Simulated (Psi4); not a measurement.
# SiH3O2 (SMILES [O][SiH2]O): UCAM-B3LYP/cc-pwCVTZ (density fitting, sweep point 5)

Aim: the vertical doublet–quartet gap of SiH3O2 at UCAM-B3LYP/cc-pwCVTZ (density fitting, sweep point 5), from 2 runs. 

The calculation is run with Psi4 1.11.

### Step 1. Starting point

SiH3O2 has 6 atoms, charge 0, and is taken as a doublet. As SMILES, `[O][SiH2]O`. The shape is that of a PBE0-D4/def2-TZVP optimisation. This is one conformer, not always the lowest.

Bond lengths: O1–Si2 1.647 Å, Si2–O3 1.632 Å, Si2–H4 1.494 Å, Si2–H5 1.479 Å, O3–H6 0.959 Å. Angles: O1–Si2–O3 117.2°, O1–Si2–H4 98.3°, O1–Si2–H5 110.2°, O3–Si2–H4 112.7°, O3–Si2–H5 105.0°, Si2–O3–H6 119.0°, H4–Si2–H5 113.8°.

### Step 2. A single-point energy at UCAM-B3LYP/cc-pwCVTZ (density fitting, sweep point 5)

calc.inp

```
memory 1.6 GB

molecule m {
  0 2
  O     -1.671900    -0.490300     0.111200
  Si    -0.205500     0.160400    -0.263400
  O      0.949700     0.110200     0.888500
  H      0.117000    -0.700300    -1.441700
  H     -0.353500     1.594200    -0.594000
  H      1.206400    -0.738300     1.253100
  units angstrom
  symmetry c1
}

set globals {
  basis                cc-pwCVTZ
  reference            uks
  puream               true
  scf_type             df
  dft_radial_points    99
  dft_spherical_points 590
  maxiter              150
}

e_tot = energy('cam-b3lyp')
print_variables()
```

The run is started by

```bash
$ psi4 -n 1 calc.inp calc.out
```

calc.out:

```text
[...]
  Running in c1 symmetry.
[...]
  Nuclear repulsion =  110.735256126197982
[...]
  Multiplicity = 2
[...]
  Nalpha       = 17
  Nbeta        = 16
[...]
    Number of basis functions: 187
[...]
   @DF-UKS iter   1:  -441.43479314817029   -4.40747e-01   5.03814e-03 ADIIS/DIIS
[...]
   @DF-UKS iter  16:  -441.79255842897510   -3.71844e-07   2.11486e-07 DIIS
[...]
   @S^2 Observed:                7.545616010E-01
[...]
    Orbital Energies [Eh]
    ---------------------
    Alpha Occupied:
       1A    -66.213569     2A    -19.255268     3A    -19.217166
       4A     -5.382791     5A     -3.741820     6A     -3.741044
       7A     -3.740167     8A     -1.108619     9A     -1.074227
      10A     -0.654865    11A     -0.559071    12A     -0.510196
      13A     -0.485123    14A     -0.467382    15A     -0.427385
      16A     -0.414063    17A     -0.395908
    Alpha Virtual:
      18A      0.053700    19A      0.078437    20A      0.114263
      21A      0.131215    22A      0.145914    23A      0.206762
      24A      0.225323    25A      0.281385    26A      0.307231
[...]
  @DF-UKS Final Energy:  -441.79255842897510
   => Energetics <=
    Nuclear Repulsion Energy =            110.7352561261979815
    One-Electron Energy =                -830.6769393535876134
    Two-Electron Energy =                 307.5312482500334568
    DFT Exchange-Correlation Energy =     -29.3821234516189627
    Empirical Dispersion Energy =           0.0000000000000000
    VV10 Nonlocal Energy =                  0.0000000000000000
    Total Energy =                       -441.7925584289750986
[...]
 Multipole Moments:
 ------------------------------------------------------------------------------------
     Multipole            Electronic (a.u.)      Nuclear  (a.u.)        Total (a.u.)
 ------------------------------------------------------------------------------------
 L = 1.  Multiply by 2.5417464519 to convert [e a0] to [Debye]
 Dipole X            :         -1.0614460            1.6382491            0.5768031
 Dipole Y            :         -0.4595906            0.2123426           -0.2472481
 Dipole Z            :          1.0506094           -1.0882060           -0.0375966
 Magnitude           :                                                    0.6286867
[...]
```

Wall time 2.4 min (1 thread of Intel Xeon at 2.50GHz (Skylake/Cascade Lake), shared host); peak memory 1.2 GiB.

### Step 3. The quartet, same level

input.in

```
memory 1.6 GB

molecule system {
  0 4
  O     -1.671900    -0.490300     0.111200
  Si    -0.205500     0.160400    -0.263400
  O      0.949700     0.110200     0.888500
  H      0.117000    -0.700300    -1.441700
  H     -0.353500     1.594200    -0.594000
  H      1.206400    -0.738300     1.253100
  symmetry c1
}

set basis cc-pwCVTZ
set reference uks
set puream true
set scf_type df
set dft_radial_points 99
set dft_spherical_points 590
set maxiter 150

result, w = energy("cam-b3lyp", return_wfn=True)
print_variables()
```

The run is started by

```bash
$ psi4 -i input.in -o input.out -n 1
```

input.out:

```text
[...]
  Running in c1 symmetry.
[...]
  Nuclear repulsion =  110.735256126197982
[...]
  Multiplicity = 4
[...]
  Nalpha       = 18
  Nbeta        = 15
[...]
    Number of basis functions: 187
[...]
   @DF-UKS iter   1:  -441.27558801534803   -2.81542e-01   4.18141e-03 DIIS/ADIIS
[...]
   @DF-UKS iter  17:  -441.50474312866646   -4.14792e-07   6.35998e-07 DIIS
[...]
   @S^2 Observed:                3.762335724E+00
[...]
    Orbital Energies [Eh]
    ---------------------
    Alpha Occupied:
       1A    -66.232023     2A    -19.353785     3A    -19.226615
       4A     -5.401457     5A     -3.761585     6A     -3.760300
       7A     -3.758339     8A     -1.166276     9A     -1.112090
      10A     -0.679814    11A     -0.604382    12A     -0.580505
      13A     -0.554691    14A     -0.523487    15A     -0.482800
      16A     -0.454866    17A     -0.432922    18A     -0.100394
    Alpha Virtual:
      19A      0.057268    20A      0.078838    21A      0.111206
      22A      0.120270    23A      0.185723    24A      0.204987
      25A      0.260470    26A      0.285085    27A      0.292796
[...]
  @DF-UKS Final Energy:  -441.50474312866646
   => Energetics <=
    Nuclear Repulsion Energy =            110.7352561261979815
    One-Electron Energy =                -829.4839804996729526
    Two-Electron Energy =                 306.5420036846128369
    DFT Exchange-Correlation Energy =     -29.2980224398043383
    Empirical Dispersion Energy =           0.0000000000000000
    VV10 Nonlocal Energy =                  0.0000000000000000
    Total Energy =                       -441.5047431286664619
[...]
 Multipole Moments:
 ------------------------------------------------------------------------------------
     Multipole            Electronic (a.u.)      Nuclear  (a.u.)        Total (a.u.)
 ------------------------------------------------------------------------------------
 L = 1.  Multiply by 2.5417464519 to convert [e a0] to [Debye]
 Dipole X            :         -1.7194823            1.6382491           -0.0812332
 Dipole Y            :         -0.2692143            0.2123426           -0.0568717
 Dipole Z            :          0.5607723           -1.0882060           -0.5274337
 Magnitude           :                                                    0.5366745
[...]
```

Run time: 2.7 min. Hardware: 1 thread of Intel Xeon at 2.50GHz (Skylake/Cascade Lake), shared host; peak memory 1.2 GiB.

### Step 4. Summary of results

Level: UCAM-B3LYP/cc-pwCVTZ (density fitting, sweep point 5).

```
                                        quantity          value
                           doublet: total energy  -441.79256 Eh
                          doublet: dipole moment         1.60 D
     doublet: HOMO energy (highest over α and β)      -10.67 eV
      doublet: LUMO energy (lowest over α and β)       -3.52 eV
                                   doublet: ⟨S²⟩          0.755
                           quartet: total energy  -441.50474 Eh
                          quartet: dipole moment         1.36 D
     quartet: HOMO energy (highest over α and β)       -2.73 eV
                                   quartet: ⟨S²⟩          3.762
vertical energy of the quartet above the doublet       7.832 eV
```

What this shows: At this shape the quartet lies 7.83 eV (756 kJ/mol) above the doublet.
